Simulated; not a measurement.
Input for the program: FCI/cc-pVTZ on H2, a point of a bond scan (R = 0.744 Å).

Input:
```yaml
crystal:
  periodic: [false, false, false]
  atoms:
    - {symbol: H, position_ang: [-0.00000000, -0.00000000, -0.37197904]}
    - {symbol: H, position_ang: [0.00000000, 0.00000000, 0.37197904]}
basis:
  gaussian:
    orbitals: cc-pVTZ
magnetization: {spin_polarized: false}
correlation: {method: fci, electrons: outside_noble_gas}
```

The head of its log:

```
WARN dft: RAYON_NUM_THREADS=2 ignored (pool sized by the plan → 2); use --threads N
Functional definition: HF
integrals: 0.00 GiB planned
266 factors; integrals over basis functions are off by at most 2.5e-7 eV
mean field: 0.04 GiB planned
mean field evaluation 1: about -30.7504 eV, gradient 3.7e0 eV
mean field evaluation 2: about -30.7488 eV, gradient 3.6e0 eV
mean field evaluation 4: about -30.8286 eV, gradient 5.9e-2 eV
mean field evaluation 8: about -30.8285 eV, gradient 2.8e-7 eV
mean field -30.82848286 eV, -1.1329258489 hartree, gradient 4.7e-7 eV, S^2 0.000000; 0 other end points of the search recorded, 0 dependent functions left out
reference -30.82848286 eV, -1.1329258489 hartree; 1, 1 occupied and 27, 27 virtual orbitals, 266 factors
```

### Question
What total energy does the run end on?

### Answer
-1.1723 hartree.
